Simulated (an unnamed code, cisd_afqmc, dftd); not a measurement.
System: C2H2O, charge 0, singlet. C2H2O (SMILES C=C=O).
B3LYP-D3(BJ)/def2-TZVP minimum from the unnamed code:
```xyz
5

C      0.0091     0.0017    -1.2056
C     -0.0008    -0.0001     0.1027
H      0.0282     0.9401    -1.7377
H     -0.0018    -0.9351    -1.7406
O     -0.0096    -0.0018     1.2620
```

Wanted: enthalpy of formation at 298 K (by atomisation, with harmonic B3LYP-D3(BJ) thermal terms and the atoms' measured values of the G2/97 table; no spin-orbit terms), in kcal/mol. Radicals and triplets start from unrestricted determinants; spin-orbit coupling is neglected. Cores are frozen in correlated methods. Rows without X2C or -DK are non-relativistic. The Monte Carlo rows (phaseless AFQMC, CISD trial, step 0.005/hartree) carry one-sigma bars that omit the constraint's bias. Outlying blocks are dropped, and bars are widened where a walk drifts. Over all cases where full CI ran beside it in this data, AFQMC minus full CI had a median of +0.1 mEh and passed +0.4 mEh in a tenth of the cases. CBS(X,Y): correlation extrapolated as X^-3, Hartree-Fock from the larger set (Q,5: extrapolated as (X+1)exp(-9√X)). A bracket is a step between two methods taken in the basis named. Functionals run without relativity, which enters their misses. Double hybrids freeze cores in their MP2 part. '+ core + X2C': CCSD(T) terms for core correlation (cc-pwCVTZ) and scalar relativity (cc-pVTZ-DK). Where a partner has so few electrons that a lower coupled-cluster level is exact, that level stands in.

Measured: -11.6 kcal/mol, -48.6 kJ/mol (Active Thermochemical Tables 1.112 (ions: stationary electron), as tabulated in the package chemicals); atomic spin-orbit terms, which the calculations lack, would raise the computed values.

| level | program | enthalpy of formation at 298 K (kcal/mol) | error against that value |
|---|---|---|---|
| HF/cc-pVDZ | unnamed code | 159.5 | 171.1 |
| r2SCAN/def2-TZVPD | unnamed code | -16.8 | -5.2 |
| B3LYP-D3(BJ)/def2-TZVPD | unnamed code + dftd3 | -14.2 | -2.6 |
| B3LYP-D4/def2-TZVPD | unnamed code + dftd4 | -13.8 | -2.2 |
| B3LYP/def2-TZVPD | unnamed code | -11.9 | -0.3 |
| PBE0/def2-TZVPD | unnamed code | -16.2 | -4.6 |
| r2SCANh/def2-TZVPD | unnamed code | -10.2 | 1.4 |
| B2PLYP-D4/def2-TZVPD | unnamed code + dftd4 | -10.0 | 1.6 |
| B2PLYP/def2-TZVPD | unnamed code | -9.2 | 2.4 |
| CCSD(T)/cc-pVDZ | unnamed code | 32.3 | 43.9 |
| CCSD(T)/CBS(cc-pVQZ,cc-pV5Z) + core + X2C | unnamed code | -11.4 | 0.2 |
| CCSDT(Q)/cc-pVDZ | unnamed code | 31.4 | 43.0 |
| AFQMC/CISD/cc-pVDZ | cisd_afqmc | 31.7 ± 0.3 | 43.3 |
| CCSD(T)/CBS(cc-pVQZ,cc-pV5Z) + [CCSDT(Q) - CCSD(T)]/cc-pVDZ + core + X2C | unnamed code | -12.3 | -0.7 |
